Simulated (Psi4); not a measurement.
The standard entropy of CO2 (SMILES O=C=O) from a frequency calculation

A linear singlet with charge 0, relaxed at MP2/6-311G** (density fitting, density fitting for correlation) (Psi4 1.11):

```xyz
3

O     0.0000    0.0000   -1.1690
C     0.0000    0.0000    0.0000
O     0.0000    0.0000    1.1690
```

Harmonic wavenumbers in cm⁻¹: 657, 657, 1341, 2456.

Masses in u: O 15.999, C 12.011. Take T = 298.15 K, p = 1 bar, R = 8.3145 J/(mol K), kT/hc = 207.22 cm⁻¹, rigid rotor and harmonic oscillator.

Compute the standard molar entropy.


1. Translation (Sackur–Tetrode): S = R[3/2 ln M + 5/2 ln T − 1.1517] with M = 44.009 gives 156.1 J/(mol K).
2. Rotation: the moment of inertia is 43.727 u Å², so B = 16.8576/I = 0.3855 cm⁻¹; σ = 2; q = kT/(σhcB) = 268.8; S = R(ln q + 1) = 54.8.
3. Vibration: with u = ν̃/207.22, each mode gives R[u/(eᵘ − 1) − ln(1 − e⁻ᵘ)]; the sum is 3.1, most from 657 cm⁻¹ (1.5), 657 cm⁻¹ (1.5), 1341 cm⁻¹ (0.1).
4. Spin: R ln 1 = 0.0.
5. Sum: 156.1 + 54.8 + 3.1 + 0.0 = 214.0 J/(mol K).

The tabulated value is 213.8 J/(mol K) (CRC Handbook of Chemistry and Physics): the model is off by +0.2.

Timing: the Psi4 run behind this (3 atoms in its input) needed 17 s (wall time) on one thread of Intel Xeon Platinum 8259CL (Skylake/Cascade Lake). The host was shared with other jobs, which can slow a run.
